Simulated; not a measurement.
Input for the program: R-CCSD(T)/def2-SVPD on CH4O (SMILES CO).

Input:
```yaml
crystal:
  periodic: [false, false, false]
  atoms:
    - {symbol: C, position_ang: [0.66407957, 0.27617476, 0.22817687]}
    - {symbol: O, position_ang: [-0.66549499, 0.28879574, 0.72999770]}
    - {symbol: H, position_ang: [1.40429290, 0.40827952, 1.02489155]}
    - {symbol: H, position_ang: [0.74869172, 1.10872802, -0.46896618]}
    - {symbol: H, position_ang: [0.88957495, -0.65115430, -0.30866484]}
    - {symbol: H, position_ang: [-0.74764998, -0.41743990, 1.38284481]}
basis:
  gaussian:
    orbitals: def2-SVPD
magnetization: {spin_polarized: false}
correlation: {method: ccsd_t, electrons: outside_noble_gas}
scf: {lower_state_search: off}
```

Program output:

```
WARN dft: RAYON_NUM_THREADS=1 ignored (pool sized by the plan → 1); use --threads N
Functional definition: HF
these checks for a lower state are left out or cut short: stability, starts, cluster_reference, orbital_swaps, neighbouring_geometries, increment
integrals: 0.06 GiB planned
740 factors; integrals over basis functions are off by at most 9.4e-4 eV
mean field: 0.12 GiB planned
mean field evaluation 1: about -3126.6874 eV, gradient 2.8e1 eV
mean field evaluation 2: about -3126.6897 eV, gradient 2.8e1 eV
mean field evaluation 4: about -3128.3325 eV, gradient 2.6e0 eV
mean field evaluation 8: about -3128.3515 eV, gradient 7.3e-5 eV
mean field -3128.35153008 eV, -114.9647982575 hartree, gradient 7.3e-7 eV, S^2 0.000000; 0 other end points of the search recorded, 0 dependent functions left out
2 core orbitals not correlated
reference -3128.35153008 eV, -114.9647982575 hartree; 7, 7 occupied and 66, 66 virtual orbitals, 740 factors
second order -9.68936659 eV of doubles, -0.00000000 eV of singles
coupled cluster: 0.19 GiB planned
cycle   1  -10.02225178 eV  change   -3.3e-1 eV  update   6.7e-2
cycle   2  -10.26591273 eV  change   -2.4e-1 eV  update   1.9e-2
cycle   3  -10.32658583 eV  change   -6.1e-2 eV  update   9.1e-3
cycle   4  -10.32478455 eV  change    1.8e-3 eV  update   1.9e-3
cycle   5  -10.32474090 eV  change    4.4e-5 eV  update   6.7e-4
cycle   6  -10.32494534 eV  change   -2.0e-4 eV  update   2.1e-4
cycle   7  -10.32487615 eV  change    6.9e-5 eV  update   7.2e-5
cycle   8  -10.32485388 eV  change    2.2e-5 eV  update   2.4e-5
cycle   9  -10.32485533 eV  change   -1.4e-6 eV  update   8.1e-6
perturbative correction -0.27154453 eV, -0.0099790774 hartree
Total energy: -3138.94792994 eV, -115.3542087698 hartree
Checks for a lower state left out: stability, starts, cluster_reference, orbital_swaps, neighbouring_geometries, increment
```

The calculation finished and met its thresholds.

Cost: roughly 1.3 core-seconds.
